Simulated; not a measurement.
2H WSe₂ was calculated with PBE (PAW).

Question: Predict the interlayer binding energy, layer repeat distance and gap between the layers.

Answer: 
- interlayer binding energy = 0.6 meV/Å²
- layer repeat distance = 7.625 Å
- gap between the layers = 4.268 Å

Note: the cell comes from a level without a dispersion term, which matters for the spacing of layers, chains or molecules; the cell has widely spaced layers and the level no dispersion term, so their spacing and the moduli can rest on weak binding.

Spin–orbit coupling is not included.

The computed numbers hold no vibrational or temperature effects.

Cost on a shared machine: about 7 core-minutes (a rough figure).

The program is a first-principles code.
